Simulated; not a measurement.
Pulling on the Si1–H2 bond in SiH4 (SMILES [SiH4]) (multiplicity 1 held, fragments rigid). Energies count from the point at 1.480 Å.
Geometry at that point (charge 0, multiplicity 1):
```xyz
5

Si     0.000     0.000     0.000
H     -0.184    -1.146    -0.918
H     -0.739     1.172    -0.521
H      1.440     0.328     0.098
H     -0.518    -0.354     1.341
```

R- and RO- levels are restricted; in cc, def2 and unpolarised 6-31G sets they are followed outwards from rest. Active spaces are followed from a long bond inwards. Levels need not reach the same state.

Frozen-core correlation.

Programs: an electronic-structure code. Values without a source in brackets are computed.

Energies in eV.

| R (Å) | R-MP2/cc-pV(D+d)Z | R-CCSDT(Q)/cc-pV(D+d)Z | CASSCF(2,2)/cc-pV(D+d)Z | FIC-NEVPT4(SD) on CASSCF(2,2)/cc-pV(D+d)Z | FIC-MRCISD+Q on CASSCF(2,2)/cc-pV(D+d)Z |
|---|---|---|---|---|---|
| 1.184 | 1.30 | 1.31 | 1.41 | 1.32 | 1.31 |
| 1.332 | 0.26 | 0.27 | 0.32 | 0.27 | 0.27 |
| 1.480 | 0.00 | 0.00 | 0.00 | 0.00 | 0.00 |
| 1.628 | 0.17 | 0.15 | 0.10 | 0.15 | 0.15 |
| 1.776 | 0.56 | 0.52 | 0.42 | 0.51 | 0.52 |
| 1.998 | 1.32 | 1.23 | 1.05 | 1.21 | 1.23 |
| 2.220 | 2.12 | 1.93 | 1.70 | 1.92 | 1.94 |
| 2.590 | 3.32 | 2.89 | 2.60 | 2.87 | 2.89 |
| 2.961 | 4.24 | 3.48 | 3.17 | 3.46 | 3.48 |
| 3.405 | 5.00 | 3.82 | 3.50 | 3.80 | 3.82 |
| 3.997 | 5.47 | 3.96 | 3.64 | 3.94 | 3.97 |
| 4.737 | 5.40 | 3.99 | 3.67 | 3.98 | 4.00 |

Doubts at one or more of the structures used: a restricted determinant that unrestricted orbitals would lower (R-MP2/cc-pV(D+d)Z, R-CCSDT(Q)/cc-pV(D+d)Z); other coupled-cluster roots lie near (R-CCSDT(Q)/cc-pV(D+d)Z); T1 above 0.05 (R-CCSDT(Q)/cc-pV(D+d)Z).
